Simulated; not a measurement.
Input file:

```yaml
crystal:
  periodic: [false, false, false]
  atoms:
    - {symbol: Al, position_ang: [0.000000, -0.160719, 0.000000]}
    - {symbol: H, position_ang: [0.000000, 2.151142, -2.444803]}
    - {symbol: H, position_ang: [0.000000, 2.151143, 2.444801]}
basis:
  gaussian: {orbitals: "6-31++G**"}
total_charge: -1
correlation: {active_space: {ras: {orbitals: [3, 0, 27], electrons: 6, max_holes: 2, max_particles: 2}, fixed_orbitals: true}}
scf: {lower_state_search: off}
output: {forces: true}
```

```sh
$ dft run in.yaml --threads 1 --pin off --events-out ev --progress --plain --max-ram 2393MiB
```

Task: Roughly how long does this take on 1 thread of Arm Neoverse V1, shared host, and how much host memory?

Result: 0.75 s wall and 0.25 GiB.

```
these checks for a lower state are left out or cut short: starts, cluster_reference, orbital_swaps, neighbouring_geometries, increment
291 factors; integrals over basis functions are off by at most 5.7e-4 eV
mean field evaluation 1: about -6607.1659 eV, gradient 1.1e1 eV
mean field evaluation 2: about -6607.1670 eV, gradient 1.1e1 eV
mean field evaluation 4: about -6608.5722 eV, gradient 6.4e-1 eV
mean field evaluation 8: about -6608.5757 eV, gradient 5.5e-4 eV
mean field -6608.57574181 eV, -242.8606790582 hartree, gradient 2.3e-6 eV, S^2 0.000000; 0 other end points of the search recorded, 0 dependent functions left out
reference -6608.57574181 eV, -242.8606790582 hartree; 8, 8 occupied and 27, 27 virtual orbitals, 291 factors
state -6611.23767491 eV, -242.9585032952 hartree
the calculation of the forces begins
Total energy: -6611.23767491 eV, -242.9585032952 hartree
Atom 0 at     0.000000    -0.160719     0.000000 Å, force     0.000000     1.328949    -0.000000 eV/Å
Atom 1 at     0.000000     2.151142    -2.444803 Å, force    -0.000000    -0.664475     0.549063 eV/Å
Atom 2 at     0.000000     2.151143     2.444801 Å, force    -0.000000    -0.664475    -0.549063 eV/Å
Dipole moment:    -0.000000    -2.268417     0.000001 e Å
Checks for a lower state left out: starts, cluster_reference, orbital_swaps, neighbouring_geometries, increment
```

Forces (eV/Å):
```
Al   0.000  1.329  0.000
H    0.000 -0.664  0.549
H    0.000 -0.664 -0.549
```
